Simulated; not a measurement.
# One elementary step

Start structure (AlH₂OF, singlet), relaxed at PBE0-D4/def2-TZVP:

```tsv
atom	x (Å)	y (Å)	z (Å)
Al1	0.2826	-0.3531	-0.1932
F2	-0.6860	-1.6621	0.0639
H3	1.6680	-0.5368	-0.8919
O4	-0.2177	1.1775	0.2947
H5	-1.0469	1.3745	0.7265
```

The step: AlH₂OF ([OH][AlH][F]) → AlHO ([OH][Al]) + HF; bonds formed: F2–H3; bonds broken: Al1–F2, Al1–H3. Program: an electronic-structure code. Basis: def2-TZVPP and def2-QZVPP. Cores are frozen in the correlated methods. Extrapolation: Hartree–Fock as exp(−7.88 √X), correlation as X^−2.97. Energies below are by CCSD(T) at an estimated basis limit (MP2 extrapolated from triple and quadruple zeta, plus CCSD(T) − MP2 in triple zeta).

Question: What are the electronic barrier and the energy of the step, from the start structure to the end structure? (To be estimated.)

Answer: The calculation gives: Barrier 333.5 kJ/mol; step energy 237.2 kJ/mol (uphill); reverse barrier, their difference, 96.3 kJ/mol. Barrier and step energy count from the start structure, the reverse barrier from the end structure.

The saddle point: One imaginary mode of 1303i cm⁻¹.
| pair | start (Å) | saddle (Å) | end (Å) |
| --- | --- | --- | --- |
| F2–H3 | 2.78 | 1.22 | 0.93 |
| Al1–F2 | 1.65 | 1.89 | 3.45 |
| Al1–H3 | 1.56 | 1.72 | 2.52 |

Zero-point energy (harmonic, PBE0-D4): ZPE is 60.4 kJ/mol at the start and 49.7 kJ/mol at the saddle, so the barrier goes from 333.5 to 322.8 kJ/mol.

First-order rate constant out of the start structure at 698 K by transition-state theory, with harmonic vibrational free energies alone and no tunnelling: ΔA‡ = 318.1 kJ/mol, so k = (kB T/h) exp(−ΔA‡/kB T) ≈ 10^-11 s⁻¹ (an order of magnitude at best: rotation, the number of equivalent paths and anharmonicity are left out).

The T1 diagnostic stays at or below 0.017. The restricted Hartree–Fock reference is unstable towards an unrestricted one at one or more of these structures.

Labels in which every atom is bracketed show which atoms are joined, not bond orders.

For scale, one of the runs: CCSD(T)/def2-TZVPP, 132 basis functions (an equivalent command: `dft run in.yaml --threads 2`). Hardware: 2 CPU threads, shared host. Wall time 4 s; peak host memory 0.73 GiB.
